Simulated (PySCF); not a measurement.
Geometry:
| atom | x (Å) | y (Å) | z (Å) |
| --- | --- | --- | --- |
| C1 | 1.748 | 0.829 | 0.179 |
| C2 | 1.563 | -0.311 | 0.839 |
| S3 | 0.327 | -1.516 | 0.655 |
| C4 | -0.745 | -0.820 | -0.615 |
| C5 | -1.670 | 0.273 | -0.115 |
| H6 | 1.087 | 1.174 | -0.605 |
| H7 | 2.597 | 1.457 | 0.418 |
| H8 | 2.260 | -0.601 | 1.621 |
| H9 | -0.117 | -0.481 | -1.443 |
| H10 | -1.318 | -1.675 | -0.983 |
| H11 | -2.284 | 0.657 | -0.934 |
| H12 | -1.109 | 1.106 | 0.310 |
| H13 | -2.335 | -0.111 | 0.660 |

Geometry: PBE0-D3(BJ)/def2-TZVP; GIAO shifts from PySCF 2.14.0 with density-fitted response routines, gas phase, non-relativistic, averaged over equivalent atoms.

At KT3/pcSseg-2 (299 basis functions, 37 s wall time on 1 thread of an Intel Xeon 6975P-C, shared host):
```tsv
atoms	δ (ppm)
C2	133.5
C1	100.7
C4	30.3
C5	15.4
S3	105.7
H8	6.48
H7	5.16
H6	4.84
H9/H10	2.91
H11/H12/H13	1.29
```

Chemical shifts δ = σref − σ; 13C (σ = 183.24 ppm), 1H (σ = 31.63 ppm) against TMS; 33S (σ = 535.12 ppm) vs CS2, all at this level.

**Question.** Estimate the result of repeating the calculation with wB97X-D/pcSseg-2.

**Answer.** 
```
      atoms  δ at wB97X-D/pcSseg-2  change
         C2                  148.5   +15.0
         C1                  113.2   +12.5
         C4                   27.4    -2.9
         C5                   14.9    -0.5
         S3                   80.7   -25.0
         H8                   6.70   +0.22
         H7                   5.34   +0.18
         H6                   5.10   +0.26
     H9/H10                   2.68   -0.23
H11/H12/H13                   1.25   -0.04
```

Scale: TMS for 13C (σref 186.29), 1H (σref 31.63); CS2 for 33S (σref 510.68) (reference shieldings calculated alike).

The largest change is at S3 (sulfide sulfur). Cost: 299 basis functions, 34 s wall time on 1 thread of an Intel Xeon 6975P-C, shared host. The order of the carbon signals is the same at both levels.
